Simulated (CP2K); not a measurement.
# SiH2Cl− (SMILES [SiH2-]Cl) at MNDO, part 2 of 2

CP2K 2026.2. Earlier steps stand in the parts before.

## Step 3: The triplet

run.inp reads:

```
&GLOBAL
   PROJECT run
   RUN_TYPE ENERGY_FORCE
   PRINT_LEVEL MEDIUM
&END

&FORCE_EVAL
   METHOD Quickstep
   &DFT
      CHARGE -1
      MULTIPLICITY 3
      LSD T
      ! Quickstep
      &QS
         METHOD MNDO
         EPS_DEFAULT 1.0E-10
         &SE
            &COULOMB
               CUTOFF [angstrom] 50
               RC_RANGE [angstrom] 0
            &END
            &EXCHANGE
               CUTOFF [angstrom] 50
               RC_RANGE [angstrom] 0
            &END
         &END
      &END
      ! isolated system
      &POISSON
         PERIODIC NONE
         POISSON_SOLVER ANALYTIC
      &END
      ! self-consistent field
      &SCF
         SCF_GUESS ATOMIC
         EPS_SCF 1.0E-06
         MAX_SCF 100
         ADDED_MOS 2
         &DIAGONALIZATION
            ALGORITHM STANDARD
         &END
         &MIXING
            METHOD DIRECT_P_MIXING
            ALPHA 0.4
         &END
      &END
      &PRINT
         &MOMENTS
            PERIODIC F
            REFERENCE COM
            MAX_MOMENT 1
         &END
         &MO ON
            ENERGIES T
            OCCUPATION_NUMBERS T
            NDIGITS 6
            &EACH
               QS_SCF 0
            &END
            ADD_LAST NUMERIC
         &END
         &HIRSHFELD OFF
         &END
      &END
   &END
   &SUBSYS
      ! vacuum box
      &CELL
         ABC [angstrom] 18.6 17.6 18
         PERIODIC NONE
      &END
      &COORD
         Si     8.461590     9.385600     9.463570
         Cl    10.621590     8.831890     9.984180
         H      7.978410     7.976790     9.375030
         H      8.736320     9.623210     8.015820
      &END
   &END
   &PRINT
      &FORCES ON
      &END
   &END
&END
```

Run with:

```bash
$ OMP_NUM_THREADS=1 cp2k.psmp -i run.inp -o run.out
```

Standard output:

```text
CP2K| version string:                                       CP2K version 2026.2
 CP2K| Input file name                                                   run.inp

 GLOBAL| Basis set file name                                           BASIS_SET
 GLOBAL| Potential file name                                           POTENTIAL
 GLOBAL| Coordinate file name                                      __STD_INPUT__
 GLOBAL| Method name                                                        CP2K
 GLOBAL| Project name                                                        run
 GLOBAL| Run type                                                   ENERGY_FORCE
 GLOBAL| FFT library                                                       FFTW3
 GLOBAL| Diagonalization library                                       ScaLAPACK
 GLOBAL| Global print level                                               MEDIUM
 GLOBAL| Total number of message passing processes                             1
 GLOBAL| Number of threads for this process                                    1
 GLOBAL| CPU model name                                 Intel(R) Xeon(R) 6975P-C

 CELL| Volume [angstrom^3]:                                          5892.480000
 CELL| Vector a [angstrom]:      18.600     0.000     0.000   |a| =    18.600000
 CELL| Vector b [angstrom]:       0.000    17.600     0.000   |b| =    17.600000
 CELL| Vector c [angstrom]:       0.000     0.000    18.000   |c| =    18.000000
 CELL| Angle (b,c), alpha [degree]:                                    90.000000
 CELL| Angle (a,c), beta  [degree]:                                    90.000000
 CELL| Angle (a,b), gamma [degree]:                                    90.000000
 CELL| Numerically orthorhombic:                                             YES
 CELL| Periodicity                                                          NONE

 GENERATE|  Preliminary Number of Bonds generated:                             0
 GENERATE|  Achieved consistency in connectivity generation.

                                   2008 - 2015

 SEMIEMPIRICAL|                             Coulomb Integral cutoff/taper values
 SEMIEMPIRICAL| Cutoff [a.u.]                                             94.486
 SEMIEMPIRICAL| Taper  [a.u.]                                             94.486
 SEMIEMPIRICAL| Range  [a.u.]                                              0.000

 SEMIEMPIRICAL|                            Exchange Integral cutoff/taper values
 SEMIEMPIRICAL| Cutoff [a.u.]                                             94.486
 SEMIEMPIRICAL| Taper  [a.u.]                                             94.486
 SEMIEMPIRICAL| Range  [a.u.]                                              0.000

 ATOMIC KIND INFORMATION

  1. Atomic kind: Si                                    Number of atoms:       1

     Orbital Basis Set                                            Silicon_STO-6G

       Number of orbital shell sets:                                           2
       Number of orbital shells:                                               2
       Number of primitive Cartesian functions:                               12
       Number of Cartesian basis functions:                                    4
       Number of spherical basis functions:                                    4
       Norm type:                                                              2

     AE Potential information for                                        Silicon
       Gaussian exponent of the core charge distribution:               1.623245
       Electronic configuration (s p d ...):                       2   2   0   0

  2. Atomic kind: Cl                                    Number of atoms:       1

     Orbital Basis Set                                           Chlorine_STO-6G

       Number of orbital shell sets:                                           2
       Number of orbital shells:                                               2
       Number of primitive Cartesian functions:                               12
       Number of Cartesian basis functions:                                    4
       Number of spherical basis functions:                                    4
       Norm type:                                                              2

     AE Potential information for                                       Chlorine
       Gaussian exponent of the core charge distribution:               2.040608
       Electronic configuration (s p d ...):                       2   5   0   0

  3. Atomic kind: H                                     Number of atoms:       2

     Orbital Basis Set                                           Hydrogen_STO-6G

       Number of orbital shell sets:                                           1
       Number of orbital shells:                                               1
       Number of primitive Cartesian functions:                                6
       Number of Cartesian basis functions:                                    1
       Number of spherical basis functions:                                    1
       Norm type:                                                              2

     AE Potential information for                                       Hydrogen
       Gaussian exponent of the core charge distribution:              12.500000
       Electronic configuration (s p d ...):                       1   0   0   0

 MOLECULE KIND INFORMATION

 All atoms are their own molecule, skipping detailed information

 TOTAL NUMBERS AND MAXIMUM NUMBERS

  Total number of            - Atomic kinds:                                   3
                             - Atoms:                                          4
                             - Shell sets:                                     6
                             - Shells:                                         6
                             - Primitive Cartesian functions:                 36
                             - Cartesian basis functions:                     10
                             - Spherical basis functions:                     10

  Maximum angular momentum of the orbital basis functions:                     1

 MODULE QUICKSTEP: ATOMIC COORDINATES IN ANGSTROM

   Atom Kind Element         X             Y             Z       Z(eff)     Mass
      1    1 Si   14      8.461590      9.385600      9.463570   4.0000  28.0855
      2    2 Cl   17     10.621590      8.831890      9.984180   7.0000  35.4530
      3    3 H     1      7.978410      7.976790      9.375030   1.0000   1.0079
      4    3 H     1      8.736320      9.623210      8.015820   1.0000   1.0079

 SCF PARAMETERS         Density guess:                                    ATOMIC
                        --------------------------------------------------------
                        max_scf:                                             100
                        max_scf_history:                                       0
                        max_diis:                                              4
                        --------------------------------------------------------
                        eps_scf:                                        1.00E-06
                        eps_scf_history:                                0.00E+00
                        eps_diis:                                       1.00E-01
                        eps_eigval:                                     1.00E-05
                        --------------------------------------------------------
                        level_shift [a.u.]:                             0.000000
                        added MOs                                         2    2
                        --------------------------------------------------------
                        Mixing method:                           DIRECT_P_MIXING
                        --------------------------------------------------------
                        No outer SCF

 PW_GRID| Information for grid number                                          1
 PW_GRID| Cutoff [a.u.]                                                      1.0
 PW_GRID| spherical cutoff:                                                   NO
 PW_GRID|   Bounds   1             -7       7                Points:          15
 PW_GRID|   Bounds   2             -7       7                Points:          15
 PW_GRID|   Bounds   3             -7       7                Points:          15
 PW_GRID| Volume element (a.u.^3)   11.78         Volume (a.u.^3)     39764.4266
 PW_GRID| Grid span                                                    FULLSPACE

 POISSON| Solver                                                        ANALYTIC
 POISSON| Periodicity                                                       NONE

 Extrapolation method: initial_guess

 Spin 1

 Number of electrons:                                                          8
 Number of occupied orbitals:                                                  8
 Number of molecular orbitals:                                                10

 Spin 2

 Number of electrons:                                                          6
 Number of occupied orbitals:                                                  6
 Number of molecular orbitals:                                                 8

 Number of orbital functions:                                                 10
 Number of independent orbital functions:                                     10

 SCF WAVEFUNCTION OPTIMIZATION

  Step     Update method      Time    Convergence         Total energy    Change
  ------------------------------------------------------------------------------
     1 P_Mix/Diag. 0.40E+00    0.0     0.45668865       -15.9897504767 -1.60E+01
     2 P_Mix/Diag. 0.40E+00    0.0     0.25798519       -16.3812254589 -3.91E-01
     3 P_Mix/Diag. 0.40E+00    0.0     0.14755456       -16.6912832022 -3.10E-01
     4 P_Mix/Diag. 0.40E+00    0.0     0.08928074       -16.9054378065 -2.14E-01
     5 DIIS/Diag.  0.56E-02    0.0     0.08868849       -17.0445806721 -1.39E-01
     6 DIIS/Diag.  0.27E-02    0.0     0.01782132       -17.2712202838 -2.27E-01
     7 DIIS/Diag.  0.12E-02    0.0     0.04392519       -17.2713192023 -9.89E-05
     8 DIIS/Diag.  0.12E-01    0.0     0.01855219       -17.2694242324  1.89E-03
     9 DIIS/Diag.  0.75E-02    0.0     0.03239892       -17.2705926388 -1.17E-03
    10 DIIS/Diag.  0.26E-03    0.0     0.00165745       -17.2713822827 -7.90E-04
    11 DIIS/Diag.  0.69E-04    0.0     0.00046784       -17.2713842445 -1.96E-06
    12 DIIS/Diag.  0.24E-04    0.0     0.00009312       -17.2713844066 -1.62E-07
    13 DIIS/Diag.  0.59E-05    0.0     0.00003714       -17.2713844213 -1.47E-08
    14 DIIS/Diag.  0.81E-06    0.0     0.00000289       -17.2713844228 -1.46E-09
    15 DIIS/Diag.  0.50E-06    0.0     0.00000381       -17.2713844228 -2.67E-11
    16 DIIS/Diag.  0.27E-06    0.0     0.00000102       -17.2713844228 -1.40E-11
    17 DIIS/Diag.  0.21E-06    0.0     0.00000039       -17.2713844228 -1.55E-12

  *** SCF run converged in    17 steps ***

  Core-core repulsion energy [eV]:                            291.35523451626324
  Core Hamiltonian energy [eV]:                              -803.95441833615041
  Two-electron integral energy [eV]:                           85.24182511155426
  Electronic energy [eV]:                                    -761.33350578037323

  Total energy [eV]:                                         -469.97827126410999

  Atomic reference energy [eV]:                               470.24571392855239
  Heat of formation [kcal/mol]:                                 6.16737484430424

 MO| ALPHA EIGENVALUES AND OCCUPATION NUMBERS
 MO|
 MO|  Index      Eigenvalue [a.u.]        Eigenvalue [eV]             Occupation
 MO|      1              -0.596537             -16.232588               1.000000
 MO|      2              -0.475190             -12.930589               1.000000
 MO|      3              -0.224782              -6.116620               1.000000
 MO|      4              -0.222430              -6.052637               1.000000
 MO|      5              -0.196599              -5.349722               1.000000
 MO|      6              -0.179387              -4.881371               1.000000
 MO|      7              -0.122062              -3.321467               1.000000
 MO|      8              -0.010902              -0.296649               1.000000
 MO|      9               0.257786               7.014726               0.000000
 MO|     10               0.311008               8.462964               0.000000
 MO| Sum:                                                               8.000000
 MO| E(Fermi):           -0.010902 a.u.         -0.296649 eV
 MO| Band gap:            0.268688 a.u.          7.311376 eV

 MO| BETA EIGENVALUES AND OCCUPATION NUMBERS
 MO|
 MO|  Index      Eigenvalue [a.u.]        Eigenvalue [eV]             Occupation
 MO|      1              -0.575378             -15.656818               1.000000
 MO|      2              -0.426214             -11.597882               1.000000
 MO|      3              -0.214383              -5.833667               1.000000
 MO|      4              -0.194974              -5.305514               1.000000
 MO|      5              -0.184118              -5.010093               1.000000
 MO|      6              -0.172900              -4.704838               1.000000
 MO|      7               0.194925               5.304191               0.000000
 MO|      8               0.279939               7.617519               0.000000
 MO| Sum:                                                               6.000000
 MO| E(Fermi):           -0.172900 a.u.         -4.704838 eV
 MO| Band gap:            0.367825 a.u.         10.009029 eV

 POPULATION ANALYSIS

 # Atom  Element  Kind  Atomic population (alpha,beta)   Net charge  Spin moment
      1     Si       1           2.723603     0.939834     0.336564     1.783769
      2     Cl       2           3.976748     3.771418    -0.748166     0.205330
      3     H        3           0.649721     0.644329    -0.294050     0.005392
      4     H        3           0.649928     0.644419    -0.294348     0.005509
 # Total charge and spin         8.000000     6.000000    -1.000000

 SE_DIPOLE| Dipole type                                             non-periodic
 SE_DIPOLE| Moment [a.u.]           0.64869870      -0.51701723      -0.27040467
 SE_DIPOLE| Moment [Debye]          1.64882746      -1.31412660      -0.68730006
 SE_DIPOLE| Derivative [a.u.]       0.00000000       0.00000000       0.00000000

 ENERGY| Total FORCE_EVAL ( QS ) energy [hartree]            -17.271384422842850

 FORCES| Atomic forces [hartree/bohr]
 FORCES|   Atom     x               y               z               |f|
 FORCES|      1  1.07800291E-02 -4.42125749E-02 -4.78061421E-02   6.60029396E-02
 FORCES|      2 -1.03477077E-03  4.77481328E-03  5.29299843E-03   7.20315381E-03
 FORCES|      3 -1.70758393E-04  2.98319182E-02  1.28965199E-02   3.25006573E-02
 FORCES|      4 -9.57449994E-03  9.60584348E-03  2.96166238E-02   3.25743409E-02
 FORCES| Sum    -4.44089210E-16  0.00000000E+00 -6.93889390E-18
 FORCES| Total atomic force                                       4.44143417E-16

 MEMORY| Estimated peak process memory [MiB]                                 187

 -------------------------------------------------------------------------------
 ----                             MULTIGRID INFO                            ----
 -------------------------------------------------------------------------------
 total grid count     :           930              cutoff [a.u.]            1.00

 -------------------------------------------------------------------------------
 -                                                                             -
 -                                T I M I N G                                  -
 -                                                                             -
 -------------------------------------------------------------------------------
 SUBROUTINE                       CALLS  ASD         SELF TIME        TOTAL TIME
                                MAXIMUM       AVERAGE  MAXIMUM  AVERAGE  MAXIMUM
 CP2K                                 1  1.0    0.003    0.003    0.045    0.045
 qs_forces                            1  2.0    0.000    0.000    0.038    0.038
 qs_energies                          1  3.0    0.000    0.000    0.037    0.037
 scf_env_do_scf                       1  4.0    0.000    0.000    0.036    0.036
 scf_env_do_scf_inner_loop           17  5.0    0.001    0.001    0.036    0.036
 qs_scf_new_mos                      17  6.0    0.000    0.000    0.028    0.028
 calculate_dm_sparse                 34  7.0    0.000    0.000    0.017    0.017
 cp_dbcsr_plus_fm_fm_t               34  8.0    0.000    0.000    0.017    0.017
 dbcsr_multiply_generic              34  9.0    0.001    0.001    0.013    0.013
 make_m2s                            68 10.0    0.000    0.000    0.007    0.007
 rebuild_ks_matrix                   18  6.8    0.000    0.000    0.006    0.006
 build_se_fock_matrix                18  7.8    0.000    0.000    0.006    0.006
 qs_ks_update_qs_env                 17  6.0    0.000    0.000    0.006    0.006
 build_fock_matrix_coulomb           18  8.8    0.001    0.001    0.005    0.005
 dbcsr_complete_redistribute        102  9.3    0.002    0.002    0.005    0.005
 -------------------------------------------------------------------------------

 -------------------------------------------------------------------------------
```

Run time: 0.93 s. Hardware: 1 thread of Intel Xeon 6975P-C (Granite Rapids), shared host; peak memory 0.18 GiB.

## Step 4: Summary of results

The summary covers parts 1 to 2.

At MNDO:

| quantity | value |
| --- | --- |
| singlet: total energy | -17.31980 Eh |
| singlet: HOMO energy | -1.66 eV |
| singlet: LUMO energy | 6.68 eV |
| singlet: HOMO–LUMO gap | 8.35 eV |
| singlet: heat of formation at this unrelaxed shape | -24.2 kcal/mol |
| singlet: largest force on an atom | 1.784 eV/Å |
| triplet: total energy | -17.27138 Eh |
| triplet: HOMO energy (highest over α and β) | -0.30 eV |
| triplet: LUMO energy (lowest over α and β) | 5.30 eV |
| triplet: heat of formation at this unrelaxed shape | 6.2 kcal/mol |
| triplet: largest force on an atom | 3.394 eV/Å |
| vertical energy of the triplet above the singlet | 1.317 eV |

What this shows: At this shape the triplet lies 1.32 eV (30 kcal/mol) above the singlet. The largest force (singlet) is 1.78 eV/Å: the shape isn't a stationary point for this species at this level.
